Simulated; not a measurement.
## Relative stability

Two relaxed structures of C$_{3}$H$_{4}$N (charge -1), singlet (PBE0-D4/def2-TZVPD; forces vanish, vibrations not checked).

A:

C1  (-0.125, 1.280, -0.409)
C2  (0.537, 0.238, 0.446)
C3  (0.106, -1.070, 0.391)
N4  (-0.295, -2.178, 0.368)
H5  (0.163, 1.285, -1.483)
H6  (0.082, 2.294, -0.038)
H7  (-1.216, 1.167, -0.395)
H8  (1.587, 0.385, 0.690)
(Å)

B:

```json
{"atom": "C1", "x (Å)": "-0.0636", "y (Å)": "1.3030", "z (Å)": "-0.3022"}
{"atom": "C2", "x (Å)": "-0.1300", "y (Å)": "0.1196", "z (Å)": "0.5793"}
{"atom": "C3", "x (Å)": "0.1450", "y (Å)": "-1.1045", "z (Å)": "0.5044"}
{"atom": "N4", "x (Å)": "0.4850", "y (Å)": "-2.3429", "z (Å)": "0.5741"}
{"atom": "H5", "x (Å)": "0.3656", "y (Å)": "1.1071", "z (Å)": "-1.3043"}
{"atom": "H6", "x (Å)": "0.5381", "y (Å)": "2.1133", "z (Å)": "0.1371"}
{"atom": "H7", "x (Å)": "-1.0553", "y (Å)": "1.7492", "z (Å)": "-0.4734"}
{"atom": "H8", "x (Å)": "-0.2849", "y (Å)": "-2.9448", "z (Å)": "0.2850"}
```

Computed with an electronic-structure code (basis: def2-TZVPPD); correlated methods freeze the cores. B3LYP uses VWN-RPA correlation.

Problem. Which structure is lower at CCSD(T), and by how much? (An estimate is asked for; the value comes from the calculation.)

Solution. Computed: A, by 28.21 kcal/mol (electronic energy, against the other). By their contacts, A is C₃H₄N ([CH3][CH][C][N]), total charge -1 and B is C₃H₄N ([CH3][C][C][NH]), total charge -1.

All methods give the same order:

```tsv
method	E(B) − E(A) (kcal/mol)
PBE-D4	23.69
r2SCAN-D4	25.13
PBE0-D4	25.80
B3LYP-D4	26.17
wB97M-V	28.06
HF	32.36
MP2	28.45
CCSD	29.40
CCSD(T)	28.21
```

The T1 diagnostic stays at or below 0.017.

Labels in which every atom is bracketed show which atoms are joined, not bond orders.

For scale, one of the runs: CCSD(T)/def2-TZVPPD, 216 basis functions, launched by `dft run in.yaml --threads 2 --pin off --events-out ev --progress --plain --max-ram 4352MiB`. The run took 120 s on 2 CPU threads of an Arm Neoverse V1 (shared host), with 3.3 GiB of host memory at its peak.
